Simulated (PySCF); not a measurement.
Gas-phase reaction: AlCH3 + C4H8 (1-butene) → AlH(CH3)2 + C3H4 (propyne)

Energies from PySCF, thermal terms from the rigid-rotor harmonic-oscillator model, ideal gas at 1 bar. S°(298 K) at PBE0/def2-TZVP differs from the NASA 1993 table for C4H8 (1-butene) (-15 J/mol/K); whether the harmonic model or the table's entry is off was not settled. † marks an energy on the PBE0/def2-TZVP geometry and frequencies; other levels use their own. CCSD(T) freezes the core. 6-31G* has spherical d functions here. All species are closed-shell singlets. B3LYP is the form with VWN-RPA correlation. Methyl groups turn as free rotors in AlH(CH3)2. AlCH3, AlH(CH3)2: computed as isolated molecules; such fragments, hydroxides, amides, oligomers or adducts are transient or little studied in the gas. CCSD(T) isn't extrapolated to the basis-set limit. The harmonic model lacks anharmonicity and excited electronic states, which grow with temperature; levels with a mode under 35 cm⁻¹ are left out. Internal rotation in C4H8 (1-butene) is treated as a harmonic vibration of one conformer, which makes the entropy rough.

```tsv
level	ΔE electronic, kJ	ΔH°(298 K), kJ	ΔS°(298 K), J/K	ΔG°(1000 K), kJ
B3LYP/def2-TZVP†	27	4	25	-25
BLYP/def2-TZVP†	21	-1	25	-31
CCSD(T)/def2-SVP†	55	32	25	3
HF/6-31G*	47	22	24	-6
M06-2X/def2-TZVP†	34	12	25	-18
PBE/def2-TZVP†	37	15	25	-15
PBE0/def2-QZVP†	39	17	25	-13
r2SCAN/def2-TZVP†	20	-3	25	-32
LDA/def2-TZVP†	58	35	25	5
ωB97M-V/def2-TZVP†	35	12	25	-18
ωB97X-V/def2-TZVP†	30	8	25	-22
```
ΔH° is lowest at r2SCAN/def2-TZVP† and highest at LDA/def2-TZVP†. No reference value is set beside these.
